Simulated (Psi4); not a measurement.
# UDSD-PBEP86/cc-pVTZ (density fitting for correlation) run of CF (SMILES [C]F)

Aim: the vertical doublet–quartet gap of CF at UDSD-PBEP86/cc-pVTZ (density fitting for correlation), from 2 runs. Input form: an ASE script.

The calculation is run with Psi4 1.11.

2 further runs of the same task are left out: 2 that didn't finish.

## Step 1: The system as given

The species is CF (2 atoms), meant as a doublet with charge 0. As SMILES, `[C]F`. Geometry: relaxed at PBE0-D4/def2-TZVP.

Bond lengths: C1–F2 1.268 Å.

## Step 2: The energy at UDSD-PBEP86/cc-pVTZ (density fitting for correlation)

cf.xyz reads:

```xyz
2
CF
C      0.000000     0.000000     0.003080
F      0.000000     0.000000     1.271320
```

run_ase.py reads:

```python
import numpy as np
from ase.calculators.psi4 import Psi4
from ase.io import read

atoms = read('cf.xyz')
calc = Psi4(atoms=atoms, method='dsd-pbep86', basis='cc-pVTZ', memory='2200MB', num_threads=1, charge=0, multiplicity=2, label='psi4-calc', reference='uks')
calc.psi4.set_options({'puream': True, 'e_convergence': 1e-09, 'd_convergence': 1e-08, 'scf_type': 'pk', 'dft_radial_points': 99, 'dft_spherical_points': 590, 'num_frozen_docc': 2, 'maxiter': 100})
atoms.calc = calc

print(f'energy: {atoms.get_potential_energy():.6f} eV')
```

Command:

```
python run_ase.py
```

psi4-calc.dat:

```text
[...]
  Running in c1 symmetry.
[...]
  Nuclear repulsion =   22.531673323803066
[...]
  Multiplicity = 2
[...]
  Nalpha       = 8
  Nbeta        = 7
[...]
    Number of basis functions: 60
[...]
   @UKS iter   1:  -137.43426218773922   -5.82209e-01   2.91746e-03 DIIS/ADIIS
[...]
   @UKS iter  12:  -137.44998853429297   -3.83693e-12   6.37512e-09 DIIS
[...]
   @S^2 Observed:                7.583275803E-01
[...]
    Orbital Energies [Eh]
    ---------------------
    Alpha Occupied:
       1A    -25.833844     2A    -11.009867     3A     -1.597755
       4A     -0.864377     5A     -0.722655     6A     -0.680670
       7A     -0.539089     8A     -0.334633
    Alpha Virtual:
       9A      0.007286    10A      0.215146    11A      0.360862
      12A      0.398849    13A      0.404695    14A      0.532218
      15A      0.743577    16A      0.746000    17A      0.752789
      18A      0.857041    19A      0.870186    20A      0.955055
      21A      0.958845    22A      1.247678    23A      1.624341
      24A      2.047048    25A      2.047393    26A      2.084154
[...]
  @UKS Final Energy:  -137.44998853429297
   => Energetics <=
    Nuclear Repulsion Energy =             22.5316733238030658
    One-Electron Energy =                -234.1351960870332221
    Two-Electron Energy =                  78.6228795820920254
    DFT Exchange-Correlation Energy =      -4.4693453531548224
    Empirical Dispersion Energy =           0.0000000000000000
    VV10 Nonlocal Energy =                  0.0000000000000000
    Total Energy =                       -137.4499885342929701
[...]
 Multipole Moments:
 ------------------------------------------------------------------------------------
     Multipole            Electronic (a.u.)      Nuclear  (a.u.)        Total (a.u.)
 ------------------------------------------------------------------------------------
 L = 1.  Multiply by 2.5417464519 to convert [e a0] to [Debye]
 Dipole X            :         -0.0000000            0.0000000           -0.0000000
 Dipole Y            :          0.0000000            0.0000000            0.0000000
 Dipole Z            :          0.6863031           -0.4631463            0.2231568
 Magnitude           :                                                    0.2231568
[...]
```

The script printed:

```text
energy: -3745.237501 eV
```

Wall time 13 s (1 thread of Intel Xeon at 2.50GHz (Skylake/Cascade Lake), shared host); peak memory 0.45 GiB.

## Step 3: The quartet

run_ase.py reads:

```python
import numpy as np
from ase.calculators.psi4 import Psi4
from ase import Atoms

mol = Atoms(['C', 'F'], positions=[
    [0.000000, 0.000000, 0.003080],
    [0.000000, 0.000000, 1.271320],
])
calc = Psi4(atoms=mol, method='dsd-pbep86', basis='cc-pVTZ', memory='2200MB', num_threads=1, charge=0, multiplicity=4, label='calc', reference='uks')
calc.psi4.set_options({'puream': True, 'e_convergence': 1e-09, 'd_convergence': 1e-08, 'scf_type': 'pk', 'dft_radial_points': 99, 'dft_spherical_points': 590, 'num_frozen_docc': 2, 'maxiter': 100})
mol.calc = calc

print(f'energy: {mol.get_potential_energy():.6f} eV')
```

Command:

```
python run_ase.py
```

calc.dat:

```text
[...]
  Running in c1 symmetry.
[...]
  Nuclear repulsion =   22.531673323803066
[...]
  Multiplicity = 4
[...]
  Nalpha       = 9
  Nbeta        = 6
[...]
    Number of basis functions: 60
[...]
   @UKS iter   1:  -137.31843546637828   -4.66383e-01   3.32544e-03 DIIS/ADIIS
[...]
   @UKS iter  11:  -137.34587386332731   -4.09273e-12   5.33809e-09 DIIS
[...]
   @S^2 Observed:                3.754941213E+00
[...]
    Orbital Energies [Eh]
    ---------------------
    Alpha Occupied:
       1A    -25.794888     2A    -11.002897     3A     -1.567472
       4A     -0.870327     5A     -0.692319     6A     -0.692319
       7A     -0.636532     8A     -0.359134     9A     -0.359134
    Alpha Virtual:
      10A      0.206409    11A      0.351736    12A      0.351736
      13A      0.363114    14A      0.512032    15A      0.716779
      16A      0.716779    17A      0.769507    18A      0.849948
      19A      0.849948    20A      0.953925    21A      0.953925
      22A      1.226373    23A      1.653555    24A      2.071223
      25A      2.071223    26A      2.077511    27A      2.077511
[...]
  @UKS Final Energy:  -137.34587386332731
   => Energetics <=
    Nuclear Repulsion Energy =             22.5316733238030658
    One-Electron Energy =                -234.3416921781751796
    Two-Electron Energy =                  78.9553723940059768
    DFT Exchange-Correlation Energy =      -4.4912274029611963
    Empirical Dispersion Energy =           0.0000000000000000
    VV10 Nonlocal Energy =                  0.0000000000000000
    Total Energy =                       -137.3458738633273413
[...]
 Multipole Moments:
 ------------------------------------------------------------------------------------
     Multipole            Electronic (a.u.)      Nuclear  (a.u.)        Total (a.u.)
 ------------------------------------------------------------------------------------
 L = 1.  Multiply by 2.5417464519 to convert [e a0] to [Debye]
 Dipole X            :          0.0000000            0.0000000            0.0000000
 Dipole Y            :         -0.0000000            0.0000000           -0.0000000
 Dipole Z            :          0.1608495           -0.4631463           -0.3022968
 Magnitude           :                                                    0.3022968
[...]
```

The script printed:

```text
energy: -3741.747075 eV
```

Run time: 13 s. Hardware: 1 thread of Intel Xeon at 2.50GHz (Skylake/Cascade Lake), shared host; peak memory 0.46 GiB.

## Step 4: Outcome

Level: UDSD-PBEP86/cc-pVTZ (density fitting for correlation), 2 core orbitals frozen.

| quantity | value |
| --- | --- |
| doublet: total energy | -137.63494 Eh |
| doublet: HOMO energy (SCF part's orbitals) (highest over α and β) | -9.11 eV |
| doublet: LUMO energy (SCF part's orbitals) (lowest over α and β) | 0.20 eV |
| doublet: ⟨S²⟩ | 0.758 |
| quartet: total energy | -137.50667 Eh |
| quartet: HOMO energy (SCF part's orbitals) (highest over α and β) | -9.77 eV |
| quartet: LUMO energy (SCF part's orbitals) (lowest over α and β) | -2.22 eV |
| quartet: ⟨S²⟩ | 3.755 |
| vertical energy of the quartet above the doublet | 3.490 eV |

**Reading.** At this shape the quartet lies 3.49 eV (80 kcal/mol) above the doublet.
